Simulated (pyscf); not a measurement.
hydrogen chloride (HCl) + HS–InH–Cl → Cl–InH–Cl + H₂S (four-centre exchange; singlet surface; Cl–H, In–S broken, Cl–In, H–S formed). Single points on ωB97X-D3(BJ)/def2-SVP structures (PySCF, gas phase). Energies in kJ/mol from the separated reactants.

```tsv
level	barrier	reaction energy
PBE/def2-TZVP	?	-20.4
r²SCAN/def2-TZVP	-33.1	-23.2
B3LYP-D3(BJ)/def2-TZVP	-21.4	-24.1
PBE0-D3(BJ)/def2-TZVP	?	?
ωB97M-D3(BJ)/def2-TZVP	-10.8	-25.2
HF/def2-TZVP	44.6	-38.5
```

Question: Fill in the missing entries.

Answer: 
- PBE/def2-TZVP, barrier: -29.1
- PBE0-D3(BJ)/def2-TZVP, barrier: -29.2
- PBE0-D3(BJ)/def2-TZVP, reaction energy: -20.9

On the reactant side the descent ends in an adduct with a Cl–In contact, 38.3 kJ/mol under the separated species and 10.8 kJ/mol under the saddle at ωB97X-D3(BJ)/def2-TZVP. On the product side the descent ends in an adduct with a In–S contact, 76.9 kJ/mol under the separated species and 70.4 kJ/mol under the saddle at ωB97X-D3(BJ)/def2-TZVP. At PBE, r²SCAN, B3LYP-D3(BJ), PBE0-D3(BJ), ωB97M-D3(BJ) the saddle lies under the separated reactants, which points to a path from their complex (located at ωB97X-D3(BJ) alone). At PBE, r²SCAN, PBE0-D3(BJ) the saddle lies under the separated products, which points to a path from their complex (located at ωB97X-D3(BJ) alone). What is counted as formed (Cl–In) is already present as a longer contact in the reactant adduct; forming that adduct is a step of its own. What is counted as broken (In–S) persists as a longer contact in the product adduct; parting that adduct is a step of its own. At ωB97X-D3(BJ)/def2-TZVP the barrier from the zero used here is -27.5 kJ/mol. This is the saddle that the search found; another between the same sides may lie lower. Elements past Kr carry the def2 core potentials, without spin-orbit coupling.
